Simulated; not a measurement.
## GaH⁻, doublet along the distance Ga1-H2

Starting geometry (PBE0/def2-TZVPD stationary point for this spin):

```yaml
atoms:
  - { symbol: Ga, position_ang: [0.0000, 0.0000, 0.0000] }
  - { symbol: H, position_ang: [0.0000, 0.0000, 1.7244] }
```

From there H2 moves along the line of the two atoms named below, all else staying in place; atoms are numbered as listed. Energies are in eV, counted from the starting geometry at the same level.

Basis aug-cc-pVDZ. Correlated methods freeze the noble-gas cores and the filled d shells of p-block atoms. R marks a restricted (for open shells ROHF) determinant, U an unrestricted one. No spin–orbit coupling is included, and no scalar relativity.

Unrestricted rows (U) aren't spin-pure: their determinants' ⟨S²⟩ exceeds S(S+1) by up to 0.40, so they mix in states of higher spin. HF rows are the lowest solutions found. Coupled cluster chose its determinant by trial CCSD, here up to 0.23 eV above the lowest Hartree–Fock solution of its kind, and MP2 stands on that determinant too. A value is left out where its run failed or describes another state than the reference as far as symmetry and spin tell, or, spin-broken singlets apart, can't be checked.

Full CI is exact within this basis and frozen core; it isn't the basis-set limit. The frozen core follows each run's orbitals, which can shift R against U totals by a few meV for light atoms and by up to 0.1 eV past Ca.

```
distance Ga1-H2 (Å)  full CI  unpaired electrons (full CI)  error RHF  error UMP2  error RCCSD  error RCCSD(T)  error BCCD(T)  error UCCSDT(Q)
              1.355    0.926                          1.08     -0.070      -0.025       -0.006          -0.001         -0.001            0.000
              1.532    0.195                          1.08          –      -0.016            –               –              –            0.000
              1.724    0.000                          1.08      0.000       0.000        0.000           0.000          0.000            0.000
              1.854    0.039                          1.08      0.029       0.015        0.003           0.001          0.001            0.000
              2.084    0.251                          1.09      0.079       0.046        0.010           0.003          0.003            0.000
              2.376    0.590                          1.11      0.124       0.089        0.018           0.006          0.007            0.000
              2.747    0.981                          1.14      0.147       0.171        0.023           0.011          0.011            0.000
              3.221    1.359                          1.18      0.136       0.291        0.021           0.014          0.014           -0.001
              3.738    1.638                          1.20      0.103       0.343        0.011           0.013          0.014           -0.001
              4.705    1.934                          1.19      0.038       0.152       -0.015           0.006          0.007           -0.002
              5.890    2.095                          1.16     -0.012       0.119       -0.039          -0.005         -0.004           -0.002
```

Unpaired electrons are Σ n²(2−n)² over natural occupations. Errors are those of relative energies. In total energy the starting point itself misses full CI by: RHF 2.363, UMP2 0.657, RCCSD 0.081, RCCSD(T) 0.022, BCCD(T) 0.021, UCCSDT(Q) -0.001 eV.

Spread of the error over the points with a reference, to 5.890 Å (largest less smallest): UCCSDT(Q) 0.002, RCCSD(T) 0.019 (10 of 11 points), BCCD(T) 0.019 (10 of 11 points), RCCSD 0.062 (10 of 11 points), RHF 0.217 (10 of 11 points), UMP2 0.368 eV.

Cost: 215 timed runs behind this (inputs of 2 atoms) took 1.2 to 23 s of wall time each (median 4.5 s), on one thread of Arm Neoverse V2. Of these: PBE/aug-cc-pVDZ (11 runs), 2.8 to 9 s each; PBE0/aug-cc-pVDZ (11 runs), 3 to 12 s each; BCCD(T)/aug-cc-pVDZ (11 runs), 3.9 to 9 s each; CCSD(T)/aug-cc-pVDZ (22 runs), 3.8 to 15 s each; CCSDT(Q)/aug-cc-pVDZ (22 runs), 7 to 23 s each. Launch command: `dft run in.yaml --threads 1 --pin off --events-out ev --progress --plain --max-ram 2393MiB`. This isn't a like-for-like benchmark. The hosts were shared, so the times are rough. The program was a development build.
